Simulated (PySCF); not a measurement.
Numbering as in the mapped SMILES `[CH3:1]/[CH:2]=[C:3](/[CH3:4])[CH:5]=[O:6]`; H(Xn) means a hydrogen on atom n.

- PBE0-D3(BJ)/def2-SVP geometry
- GIAO PBE/pcSseg-2 shieldings
- program: PySCF 2.14.0 with density-fitted response routines
- non-relativistic, no solvent model, fast rotation and ring inversion assumed for equivalent nuclei, one conformer

Shifts are taken against calculated references (same method and geometry level): TMS for ¹³C, ¹H; ¹⁷O against H2O.

| atoms | nucleus | count | δ (ppm) |
| --- | --- | --- | --- |
| H(C5) | ¹H | 1 | 10.95 |
| C1 | ¹³C | 1 | 15.3 |
| C2 | ¹³C | 1 | 156.4 |
| C5 | ¹³C | 1 | 194.0 |
| H(C4) | ¹H | 3 | ? |
| O6 | ¹⁷O | 1 | ? |
| C3 | ¹³C | 1 | 149.9 |
| C4 | ¹³C | 1 | 21.7 |
| H(C1) | ¹H | 3 | ? |
| H(C2) | ¹H | 1 | 6.91 |

Q: Complete the table.

A: 
- H(C1): 2.32 ppm, hydrogen on an allylic methyl carbon; allylic position
- H(C4): 1.74 ppm, hydrogen on an allylic methyl carbon; allylic position
- O6: 656.3 ppm, aldehyde oxygen

Shifts are as computed, not scaled to solution data. Of 1211 compounds with measured shifts, 218 miss one by over three times the rms of a fit or turn the order of signals round; such compounds aren't used in these exercises. Unscaled 17O shifts of doubly bonded oxygen tend to come out too high, by tens of ppm or more. Experimental scales use liquid or dissolved standards, which lie at an offset from isolated H2O (liquid H2O: subtract about 36 ppm).

The PBE/pcSseg-2 NMR shielding run behind this (14 atoms in its input) took 62 s of wall time on one thread (processor not recorded).
